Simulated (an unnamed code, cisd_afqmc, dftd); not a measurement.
Reaction: CH3 (SMILES [CH3], doublet) → CH3- (SMILES [CH3-]) (an electron is taken up)
Each species at its own B3LYP-D3(BJ)/def2-TZVP minimum (unnamed code).

Property: adiabatic electron affinity (0 K, harmonic B3LYP-D3(BJ) zero-point energies), positive where energy is released, in eV. Open shells are spin-unrestricted; no spin-orbit coupling. Cores are frozen in correlated methods. Rows without X2C or -DK are non-relativistic. AFQMC is phaseless with a CISD trial state; ± is one standard error, without the phaseless bias. Outlying blocks are dropped, and bars are widened where a walk drifts. Over all cases where full CI ran beside it in this data, AFQMC minus full CI had a median of +0.1 mEh and passed +0.4 mEh in a tenth of the cases. CBS(X,Y): correlation extrapolated as X^-3, Hartree-Fock from the larger set. A bracket is a step between two methods taken in the basis named. Functionals run without relativity, which enters their misses. 'core' is core correlation in cc-pwCVTZ, 'X2C' scalar relativity in cc-pVTZ-DK, both at CCSD(T). def2-TZVPD holds few diffuse functions, which lowers the functionals' binding of the extra electron.

```csv
level,program,adiabatic electron affinity (eV),difference against the last row
r2SCAN-D3(BJ)/def2-TZVPD,unnamed code + dftd3,-0.30,-0.36
PBE0-D3(BJ)/def2-TZVPD,unnamed code + dftd3,-0.23,-0.29
CAM-B3LYP/def2-TZVPD,unnamed code,-0.12,-0.18
CCSD/aug-cc-pVDZ,unnamed code,-0.17,-0.23
CCSD(T)/aug-cc-pVTZ,unnamed code,0.01,-0.05
CCSD(T)/aug-cc-pVQZ,unnamed code,0.04,-0.02
"CCSD(T)/CBS(aug-cc-pVTZ,aug-cc-pVQZ) + core + X2C",unnamed code,0.05,-0.01
AFQMC/CISD/aug-cc-pVDZ,cisd_afqmc,-0.05 ± 0.01,-0.11
"CCSD(T)/CBS(aug-cc-pVTZ,aug-cc-pVQZ) + [CCSDTQ - CCSD(T)]/aug-cc-pVDZ + core + X2C",unnamed code,0.06,0.00
"CCSD(T)/CBS(aug-cc-pVTZ,aug-cc-pVQZ) + [CCSDT(Q) - CCSD(T)]/aug-cc-pVTZ + [CCSDTQ - CCSDT(Q)]/aug-cc-pVDZ + core + X2C",unnamed code,0.06,0.00
```
